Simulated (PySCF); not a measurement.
# C5H13P: runs on many settings, part 3 of 3

PySCF 2.14.0. Atoms count from 0. The steps go on from the part before.

## (5) J couplings: WP04/6-31G* in chloroform

The job: settings as JSON, then the geometry in Å.

```
{"job": {"kind": "j", "xc": "WP04", "basis": "6-31G*", "solvent": "chloroform", "scf": {"guess": "vsap"}}, "charge": 0, "multiplicity": 1}
C      3.034460     0.440148     0.507768
P      1.456935    -0.310540     1.125082
C      0.395373     0.140684    -0.339723
C     -1.034818    -0.389130    -0.239266
C     -1.758733     0.215021     0.958975
C     -1.793213    -0.088480    -1.530592
H      3.741874     0.500995     1.331925
H      2.866579     1.434418     0.096871
H      3.457821    -0.203682    -0.262145
H      1.106110     0.791795     1.916443
H      0.882944    -0.303382    -1.214531
H      0.390554     1.226790    -0.472189
H     -0.988229    -1.475508    -0.103342
H     -1.249218    -0.053789     1.882800
H     -1.786316     1.300188     0.879072
H     -2.781302    -0.151557     1.011806
H     -1.299270    -0.547623    -2.384260
H     -1.842258     0.985750    -1.698644
H     -2.809096    -0.472520    -1.473512
```

Method: WP04/6-31G* indirect spin-spin coupling, non-relativistic, IEF-PCM chloroform.

The log of the run:

```text
final grid: 137808 points
cycle   1  E = -543.2417922630  dE =  3.540e+00  |g| = 3.697e+00  |ddm| = 1.258e+01
cycle   2  E = -525.3742866535  dE =  1.787e+01  |g| = 7.530e+00  |ddm| = 1.421e+01
cycle   3  E = -547.7717225566  dE = -2.240e+01  |g| = 1.787e+00  |ddm| = 7.874e+00
cycle   4  E = -548.4477001212  dE = -6.760e-01  |g| = 8.573e-01  |ddm| = 2.369e+00
cycle   5  E = -548.6410297856  dE = -1.933e-01  |g| = 1.599e-01  |ddm| = 7.940e-01
cycle   6  E = -548.6474242408  dE = -6.394e-03  |g| = 7.820e-02  |ddm| = 2.711e-01
cycle   7  E = -548.6491536949  dE = -1.729e-03  |g| = 1.686e-02  |ddm| = 1.072e-01
cycle   8  E = -548.6492308758  dE = -7.718e-05  |g| = 6.854e-03  |ddm| = 2.313e-02
cycle   9  E = -548.6492427202  dE = -1.184e-05  |g| = 1.571e-03  |ddm| = 7.282e-03
cycle  10  E = -548.6492433949  dE = -6.747e-07  |g| = 2.731e-04  |ddm| = 1.939e-03
cycle  11  E = -548.6492434156  dE = -2.069e-08  |g| = 9.634e-05  |ddm| = 4.219e-04
cycle  12  E = -548.6492434180  dE = -2.334e-09  |g| = 2.778e-05  |ddm| = 1.147e-04
cycle  13  E = -548.6492434182  dE = -2.040e-10  |g| = 2.288e-06  |ddm| = 2.898e-05
converged SCF energy = -548.6492434182

Indirect spin-spin couplings (Hz)
  i      j    bonds     total        FC       PSO       DSO        SD
  0 C    1 P    1      8.383     2.801    -0.963     0.150     6.395
  0 C    2 C    2     -0.039     0.029    -0.092     0.024         -
  0 C    3 C    3      3.691     3.756    -0.012    -0.053         -
  0 C    6 H    1    149.966   148.218     1.076     0.672         -
  0 C    7 H    1    155.566   153.887     0.973     0.706         -
  0 C    8 H    1    150.766   149.038     1.038     0.690         -
  0 C    9 H    2     -2.809    -2.827     0.050    -0.032         -
  0 C   10 H    3      1.786     1.682    -0.041     0.145         -
  0 C   11 H    3      1.416     1.345    -0.033     0.105         -
  0 C   12 H    4     -0.360    -0.229     0.097    -0.228         -
  0 C   15 H    5     -0.236    -0.107     0.135    -0.264         -
  1 P    2 C    1     12.145     6.265    -1.042     0.213     6.709
  1 P    3 C    2     12.351    12.727    -0.320     0.039    -0.096
  1 P    4 C    3      5.236     5.170     0.058     0.027    -0.019
  1 P    5 C    3      7.645     7.563    -0.043    -0.080     0.205
  1 P    6 H    2      4.465     4.531    -0.060    -0.264     0.258
  1 P    7 H    2     -5.509    -3.781    -1.090    -0.302    -0.335
  1 P    8 H    2      6.356     6.434    -0.142    -0.247     0.311
  1 P    9 H    1    197.318   195.405     1.038     0.685     0.191
  1 P   10 H    2      2.459     2.439    -0.100    -0.084     0.205
  1 P   11 H    2     -8.438    -6.549    -1.348    -0.160    -0.381
  1 P   12 H    3      3.448     3.542    -0.164     0.164    -0.094
  1 P   13 H    4     -0.446    -1.019     0.289     0.495    -0.210
  1 P   14 H    4     -0.836    -0.671     0.059    -0.091    -0.132
  1 P   15 H    4      0.182     0.303     0.347    -0.373    -0.095
  1 P   17 H    4     -0.715    -0.698     0.087    -0.301     0.197
  1 P   18 H    4      3.335     3.491     0.200    -0.390     0.033
  2 C    3 C    1     48.358    48.615    -0.520     0.263         -
  2 C    4 C    2     -1.099    -1.017    -0.113     0.032         -
  2 C    5 C    2     -1.028    -0.940    -0.116     0.029         -
  2 C    6 H    3      7.773     8.000     0.151    -0.378         -
  2 C    7 H    3      3.454     3.320    -0.081     0.216         -
  2 C    8 H    3      0.116     0.101    -0.026     0.041         -
  2 C    9 H    2     -2.742    -2.745    -0.049     0.052         -
  2 C   10 H    1    153.650   151.869     0.734     1.048         -
  2 C   11 H    1    159.580   157.893     0.625     1.062         -
  2 C   12 H    2     -3.197    -3.291     0.062     0.032         -
  2 C   13 H    3      1.394     1.304    -0.007     0.097         -
  2 C   14 H    3      2.572     2.482    -0.033     0.123         -
  2 C   15 H    3      8.383     8.503     0.269    -0.389         -
  2 C   16 H    3      1.756     1.662    -0.010     0.105         -
  2 C   17 H    3      2.201     2.103    -0.009     0.106         -
  2 C   18 H    3      8.523     8.640     0.271    -0.388         -
  3 C    4 C    1     47.338    47.497    -0.382     0.223         -
  3 C    5 C    1     47.408    47.579    -0.386     0.215         -
  3 C    6 H    4      1.027     1.186     0.124    -0.284         -
  3 C    7 H    4     -0.371    -0.302     0.071    -0.140         -
  3 C    8 H    4     -0.397    -0.301     0.058    -0.154         -
  3 C    9 H    3     -0.126    -0.103    -0.002    -0.020         -
  3 C   10 H    2     -4.381    -4.472     0.057     0.033         -
  3 C   11 H    2     -3.112    -3.215     0.079     0.024         -
  3 C   12 H    1    162.409   160.775     0.493     1.141         -
  3 C   13 H    2     -3.573    -3.620     0.077    -0.029         -
  3 C   14 H    2     -4.024    -4.071     0.097    -0.050         -
  3 C   15 H    2     -3.695    -3.727     0.110    -0.078         -
  3 C   16 H    2     -3.531    -3.549     0.101    -0.083         -
  3 C   17 H    2     -4.117    -4.156     0.103    -0.065         -
  3 C   18 H    2     -3.487    -3.514     0.112    -0.085         -
  4 C    5 C    2     -0.965    -0.858    -0.112     0.005         -
  4 C    6 H    5     -0.210    -0.098     0.092    -0.204         -
  4 C    9 H    4      0.447     0.300    -0.086     0.233         -
  4 C   10 H    3      7.624     7.769     0.271    -0.416         -
  4 C   11 H    3      2.201     2.129     0.001     0.071         -
  4 C   12 H    2     -3.115    -3.136     0.110    -0.090         -
  4 C   13 H    1    148.554   146.893     0.881     0.781         -
  4 C   14 H    1    150.121   148.521     0.833     0.767         -
  4 C   15 H    1    149.563   147.958     0.881     0.724         -
  4 C   16 H    3      8.167     8.331     0.281    -0.446         -
  4 C   17 H    3      2.059     2.036     0.007     0.015         -
  4 C   18 H    3      1.854     1.822     0.007     0.025         -
  5 C    6 H    5      0.309     0.401     0.129    -0.221         -
  5 C    9 H    4     -0.298    -0.230     0.130    -0.198         -
  5 C   10 H    3      2.414     2.337    -0.020     0.096         -
  5 C   11 H    3      1.858     1.807    -0.012     0.062         -
  5 C   12 H    2     -3.163    -3.149     0.101    -0.115         -
  5 C   13 H    3      8.597     8.751     0.281    -0.434         -
  5 C   14 H    3      1.918     1.902     0.012     0.003         -
  5 C   15 H    3      2.018     1.987     0.007     0.025         -
  5 C   16 H    1    149.478   147.891     0.887     0.699         -
  5 C   17 H    1    150.071   148.504     0.843     0.724         -
  5 C   18 H    1    148.741   147.150     0.896     0.695         -
  6 H    7 H    2    -17.544   -16.543     1.597    -2.597         -
  6 H    8 H    2    -19.553   -18.618     1.601    -2.536         -
  6 H    9 H    3      1.656     1.792    -0.042    -0.095         -
  6 H   10 H    4     -0.828    -0.137     0.688    -1.379         -
  6 H   11 H    4     -1.089    -0.494     0.527    -1.123         -
  6 H   12 H    5     -0.694    -0.091     0.456    -1.058         -
  6 H   13 H    6     -0.414     0.011     0.171    -0.596         -
  6 H   14 H    6     -0.357     0.011     0.282    -0.651         -
  6 H   15 H    6     -0.417     0.049     0.484    -0.950         -
  6 H   16 H    6     -0.359    -0.007     0.401    -0.753         -
  6 H   17 H    6     -0.339     0.001     0.391    -0.731         -
  7 H    8 H    2    -16.998   -16.053     1.572    -2.517         -
  7 H    9 H    3      5.570     5.443    -0.290     0.417         -
  7 H   11 H    4      0.574    -0.262    -1.085     1.921         -
  7 H   12 H    5     -0.491    -0.009     0.506    -0.988         -
  7 H   13 H    6     -0.329    -0.005     0.156    -0.481         -
  7 H   15 H    6     -0.377    -0.001     0.481    -0.856         -
  7 H   18 H    6     -0.202     0.079     0.443    -0.725         -
  8 H    9 H    3     12.548    14.124     0.976    -2.552         -
  8 H   10 H    4      0.458    -0.125    -0.796     1.379         -
  8 H   11 H    4     -0.468    -0.190     0.200    -0.479         -
  8 H   12 H    5     -0.231     0.039     0.151    -0.421         -
  8 H   13 H    6     -0.517     0.049     0.354    -0.919         -
  8 H   14 H    6     -0.405     0.005     0.401    -0.811         -
  8 H   15 H    6     -0.325     0.125     0.518    -0.968         -
  8 H   17 H    6     -0.185    -0.002     0.247    -0.430         -
  8 H   18 H    6     -0.310    -0.015     0.419    -0.714         -
  9 H   10 H    3      9.526    10.984     0.838    -2.296         -
  9 H   11 H    3      8.086     7.646    -0.610     1.050         -
  9 H   12 H    4     -0.773    -0.108     0.326    -0.991         -
  9 H   13 H    5      1.147    -0.028    -1.109     2.283         -
  9 H   14 H    5      0.564    -0.016    -0.492     1.072         -
  9 H   16 H    5     -0.414     0.059     0.543    -1.016         -
  9 H   18 H    5     -0.552    -0.195     0.555    -0.912         -
 10 H   11 H    2    -17.785   -17.306     1.097    -1.576         -
 10 H   12 H    3      2.672     2.662    -0.063     0.073         -
 10 H   13 H    4     -0.939    -0.301     0.912    -1.550         -
 10 H   14 H    4     -0.908    -0.366     0.897    -1.439         -
 10 H   15 H    4      1.688     2.293     1.113    -1.718         -
 10 H   16 H    4      0.335    -0.304    -1.040     1.679         -
 10 H   17 H    4     -0.383    -0.238     0.124    -0.270         -
 10 H   18 H    4     -0.487     0.033     0.873    -1.393         -
 11 H   12 H    3     11.219    12.193     1.584    -2.558         -
 11 H   13 H    4     -0.437    -0.226     0.210    -0.421         -
 11 H   14 H    4      0.387    -0.234    -1.001     1.623         -
 11 H   15 H    4     -0.918    -0.385     0.894    -1.427         -
 11 H   16 H    4     -0.372    -0.190     0.192    -0.375         -
 11 H   17 H    4      0.320    -0.264    -0.975     1.558         -
 11 H   18 H    4     -0.817    -0.279     0.904    -1.441         -
 12 H   13 H    3      3.274     3.329    -0.077     0.022         -
 12 H   14 H    3     11.692    12.754     1.638    -2.699         -
 12 H   15 H    3      2.565     2.775     0.069    -0.279         -
 12 H   16 H    3      2.928     3.115     0.024    -0.211         -
 12 H   17 H    3     11.583    12.670     1.643    -2.730         -
 12 H   18 H    3      2.692     2.913     0.058    -0.280         -
 13 H   14 H    2    -17.913   -16.953     1.300    -2.260         -
 13 H   15 H    2    -18.232   -17.210     1.354    -2.375         -
 13 H   16 H    4      2.209     2.834     1.134    -1.759         -
 13 H   17 H    4     -0.937    -0.351     0.949    -1.535         -
 13 H   18 H    4     -0.693    -0.135     0.888    -1.445         -
 14 H   15 H    2    -18.161   -17.092     1.347    -2.416         -
 14 H   16 H    4     -0.960    -0.349     0.954    -1.566         -
 14 H   17 H    4      0.167    -0.264    -0.851     1.283         -
 14 H   18 H    4     -0.512    -0.211     0.261    -0.563         -
 15 H   16 H    4     -0.664    -0.056     0.917    -1.525         -
 15 H   17 H    4     -0.507    -0.219     0.220    -0.508         -
 15 H   18 H    4      0.196    -0.269    -0.922     1.387         -
 16 H   17 H    2    -18.169   -17.058     1.365    -2.476         -
 16 H   18 H    2    -18.172   -17.016     1.412    -2.568         -
 17 H   18 H    2    -18.354   -17.231     1.366    -2.489         -
```

It took 12 s on 1 thread of AMD EPYC 9R45, shared host; peak memory 0.84 GiB.

This basis has no tight s functions, so the Fermi-contact terms are rough.

Key values: J(P1,H9) 197.3 Hz, J(C3,H12) 162.4 Hz, J(C2,H10) 156.6 Hz (means over like pairs).

## (6) Shielding tensors: WP04/pcSseg-0 in acetonitrile

Same as in step 5 but for these lines:

```diff
@@ -1,2 +1,2 @@
-{"job": {"kind": "j", "xc": "WP04", "basis": "6-31G*", "solvent": "chloroform", "scf": {"guess": "vsap"}}, "charge": 0, "multiplicity": 1}
+{"job": {"kind": "nmr", "xc": "WP04", "basis": "pcSseg-0", "solvent": "acetonitrile", "pop": true}, "charge": 0, "multiplicity": 1}
 C      3.034460     0.440148     0.507768
```

Method: GIAO WP04/pcSseg-0 NMR shielding, non-relativistic, IEF-PCM acetonitrile.

The log of the run:

```text
coarse grid: 15120 points
cycle   1  E = -547.7139890904  dE =  1.100e-01  |g| = 6.115e-01  |ddm| = 4.003e+00
cycle   2  E = -547.6658648723  dE =  4.812e-02  |g| = 7.346e-01  |ddm| = 1.457e+00
cycle   3  E = -547.8119322496  dE = -1.461e-01  |g| = 4.205e-02  |ddm| = 8.457e-01
cycle   4  E = -547.8123709330  dE = -4.387e-04  |g| = 1.732e-02  |ddm| = 9.683e-02
cycle   5  E = -547.8124451925  dE = -7.426e-05  |g| = 4.210e-03  |ddm| = 2.203e-02
cycle   6  E = -547.8124498180  dE = -4.626e-06  |g| = 6.755e-04  |ddm| = 7.355e-03
final grid: 137808 points
cycle   7  E = -547.8297962784  dE = -4.813e-05  |g| = 5.539e-03  |ddm| = 4.103e-02
cycle   8  E = -547.8297924693  dE =  3.809e-06  |g| = 6.749e-03  |ddm| = 1.322e-02
cycle   9  E = -547.8298042371  dE = -1.177e-05  |g| = 3.477e-04  |ddm| = 7.215e-03
cycle  10  E = -547.8298042683  dE = -3.120e-08  |g| = 1.412e-04  |ddm| = 8.193e-04
cycle  11  E = -547.8298042735  dE = -5.131e-09  |g| = 3.146e-05  |ddm| = 2.074e-04
cycle  12  E = -547.8298042737  dE = -2.495e-10  |g| = 7.845e-06  |ddm| = 5.962e-05
converged SCF energy = -547.8298042737

GIAO shielding tensors (ppm)
atom      isotropic    diamagn.    paramagn.     s11        s22        s33       span
  0 C      176.019     258.224     -82.205    164.090    175.962    188.006     23.916
  1 P      438.453     967.121    -528.667    378.714    455.567    481.078    102.365
  2 C      147.890     255.487    -107.597    118.357    145.098    180.215     61.858
  3 C      151.027     245.255     -94.228    143.096    147.746    162.240     19.143
  4 C      160.087     249.497     -89.411    148.573    150.605    181.083     32.510
  5 C      156.847     247.711     -90.864    138.638    147.487    184.416     45.778
  6 H       32.532      30.791       1.742     27.810     29.307     40.480     12.670
  7 H       32.109      31.361       0.748     27.136     30.783     38.408     11.272
  8 H       32.462      31.103       1.360     28.320     30.219     38.849     10.529
  9 H       30.440      32.215      -1.775     24.595     30.832     35.893     11.298
 10 H       32.097      34.850      -2.753     26.330     33.677     36.284      9.954
 11 H       31.790      34.565      -2.775     27.393     32.933     35.045      7.651
 12 H       32.104      32.956      -0.852     28.732     31.261     36.320      7.588
 13 H       32.335      31.074       1.261     26.934     32.993     37.076     10.142
 14 H       32.717      31.444       1.273     29.909     30.551     37.691      7.782
 15 H       32.395      31.413       0.982     28.283     29.950     38.953     10.670
 16 H       32.181      30.443       1.738     27.903     30.201     38.440     10.537
 17 H       32.457      30.666       1.791     29.305     30.504     37.562      8.257
 18 H       32.236      30.694       1.542     27.957     29.752     39.000     11.044
```

Wall time 5.2 s (1 thread of AMD EPYC 9R45, shared host).

In short: σ C2 147.9, C3 151.0, C4 158.5, C0 176.0, H9 30.44, H10 31.94 ppm (means over like atoms).

## (7) Side by side: spin-spin couplings

Couplings (Hz), each a mean over the pairs like the one named, with basis size and wall time:

```
                      run  P1–H9  C3–H12  C2–H10  C0–H6  C4–H13  C2–C3  C3–C4  functions  time
           PW91/6-31++G**  153.2   150.1   144.5  140.4   138.2   47.1   46.1        190  23 s
         BLYP/aug-cc-pVDZ  136.1   139.8   149.7  147.4   143.2   79.5   69.3        259  33 s
WP04/6-31G* in chloroform  197.3   162.4   156.6  152.1   149.4   48.4   47.4        114  12 s
```

## (8) Run by run: NMR shifts

Isotropic shieldings (ppm) of some atoms, chosen among heavy atoms and hydrogens apart, means over like atoms, with basis size and wall time:

```
                          run     C2     C3     C4     C0     H9    H12     P1  functions   time
                wB97X/pcseg-1  159.6  165.8  172.5  190.7  28.81  30.40  444.0        153   11 s
WP04/pcSseg-0 in acetonitrile  147.9  151.0  158.5  176.0  30.44  32.10  438.5         84  5.2 s
```

## (9) Results

This closing draws on all 3 parts.

| quantity | value |
| --- | --- |
| largest coupling of the table (PW91/6-31++G**) | 1J(P,H) P1–H9, 153.2 Hz |
| 13C shifts against TMS (wB97X/pcseg-1, means over atoms taken as alike) | 39.8, 33.6, 26.9, 8.7 ppm |
| 1H shifts against TMS (wB97X/pcseg-1, means over atoms taken as alike) | 3.16, 1.56, 1.43, 1.21, 1.04 ppm |
| 31P shifts against PH3 (wB97X/pcseg-1) | 160.7 ppm |
| range of J(P1,H9), mean over like pairs | 136.1 to 197.3 Hz |
| range of the shielding of C3 | 151.0 to 165.8 ppm |

**Reading.** Single values in the summary come from the first sound run of each kind (PW91/6-31++G**; wB97X/pcseg-1), which need not be the best level. In the run at PW91/6-31++G**, the largest coupling of the table is P1–H9, 153.2 Hz, of which the Fermi-contact term gives 150.7 Hz. Couplings across rotatable bonds belong to this one conformer; where others are populated, the observed values are averages, and the simulated multiplets take (2 J gauche + J anti)/3 across rotating chain bonds. At wB97X/pcseg-1: Shielding is most anisotropic at P1 (span 99 ppm, paramagnetic term -524 ppm). The coupling P1–H9, as a mean over pairs of its kind, runs from 136.1 Hz (BLYP/aug-cc-pVDZ) to 197.3 Hz (WP04/6-31G* in chloroform). Across the 2 runs the shielding of C3 moves most, between 151.0 (WP04/pcSseg-0 in acetonitrile) and 165.8 ppm (wB97X/pcseg-1). Couplings from bases without tight functions are rough.
